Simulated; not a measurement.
**BH (triplet): trial inputs and their diagnosis at distance B1–H2 = 4.044 Å**

3 inputs are run for BH (triplet) as typed; the log has to tell whether the result can be used and what must change.

Program: an electronic-structure code, Gaussian basis. Level of theory: the settings change from run to run. These are calculated values, not measurements.

17 further runs of the same task are left out: 10 that didn't finish, 7 set aside as unsound or not needed.

## Step 1: What is computed

The geometry derives from a PBE0/def2-TZVP stationary point (not a proven minimum). One bond is set to the value named and the two fragments are kept rigid.

2 atoms, charge 0, spin multiplicity 3.

Atoms are counted from 1 here; the program's logs count them from 0.

No contacts short enough for the rule that draws bonds.

## Step 2: Try 1

File in.yaml:

```yaml
crystal:
  periodic: [false, false, false]
  atoms:
    - {symbol: B, position_ang: [0.000000, 0.000000, 0.000000]}
    - {symbol: H, position_ang: [0.000000, 0.000000, 4.044000]}
basis:
  gaussian: {orbitals: def2-SVP}
magnetization: {spin_polarized: false, initial_magnetization: 2}
hamiltonian: {xc: {name: r2SCAN}}
correlation: {method: fic_mrcisd_q, electrons: outside_noble_gas}
accuracy: high
output: {forces: true}
```

Run with:

```
$ dft run in.yaml --threads 1 --pin off --events-out ev --progress --plain --max-ram 2393MiB
```

The program printed:

```text
Error: this correlation method needs an active space: name one as the reference
```

Wall time 0.03 s (1 thread of Arm Neoverse N1, shared host).

**Diagnosis.** The run was refused. This method needs an active space and has none. Cure: add an active_space block.

## Step 3: Try 2

File in.yaml:

```yaml
crystal:
  periodic: [false, false, false]
  atoms:
    - {symbol: B, position_ang: [0.000000, 0.000000, 0.000000]}
    - {symbol: H, position_ang: [0.000000, 0.000000, 4.044000]}
basis:
  gaussian: {orbitals: def2-mTZVP}
magnetization: {spin_polarized: false, initial_magnetization: 2}
correlation: {method: fic_mrcisd_q, electrons: outside_noble_gas, active_space: {window: {electrons: 4, orbitals: 4}, places: [1, 2]}}
scf: {lower_state_search: off}
```

The command is unchanged.

The program printed:

```text
Error: invalid value for `correlation.active_space`: name one of window, places and ras
```

Wall time 0.03 s (1 thread of Arm Neoverse N1, shared host).

What is wrong: The run was refused. The active space is defined twice. To mend it, keep one definition.

## Step 4: Try 3

File in.yaml:

```yaml
crystal:
  periodic: [false, false, false]
  atoms:
    - {symbol: B, position_ang: [0.000000, 0.000000, 0.000000]}
    - {symbol: H, position_ang: [0.000000, 0.000000, 4.044000]}
basis:
  gaussian: {orbitals: "6-31G*"}
magnetization: {spin_polarized: false, initial_magnetization: 2}
correlation: {method: mrci, electrons: outside_noble_gas}
accuracy: high
```

The command is unchanged.

The program printed:

```text
Error: YAML parse error: error: line 9 column 23: unknown variant `mrci`, expected one of mp2, rpa, ccsd, ccsd_t, bccd, bccd_t, ccsdt, ccsdt_q, ccsdt_q_b, ccsdtq, fci, sc_nevpt2, fic_nevpt4_sd, fic_mrcisd_q, fic_mrcisd_q_relaxed
  --> <input>:9:23
   |
 7 |   gaussian: {orbitals: "6-31G*"}
 8 | magnetization: {spin_polarized: false, initial_magnetization: 2}
 9 | correlation: {method: mrci, electrons: outside_noble_gas}
   |                       ^ unknown variant `mrci`, expected one of mp2, rpa, ccsd, ccsd_t, bccd, bccd_t, ccsdt, ccsdt_q, ccsdt_q_b, ccsdtq, fci, sc_nevpt2, fic_nevpt4_sd, fic_mrcisd_q, fic_mrcisd_q_relaxed
10 | accuracy: high
   |
```

Wall time 0.03 s (1 thread of Arm Neoverse N1, shared host).

What is wrong: The run was refused. The method's name isn't one that the program knows. Cure: name one from the list in the message.

## Step 5: Summary

```csv
try,level,ended,cause,time
1,'fic_mrcisd_q'/def2-SVP,refused,this method needs an active space and has none,0.03 s
2,"MRCISD+Q(4,4)/def2-mTZVP",refused,the active space is defined twice,0.03 s
3,'mrci'/6-31G*,refused,the method's name isn't one that the program knows,0.03 s
```

3 refused.
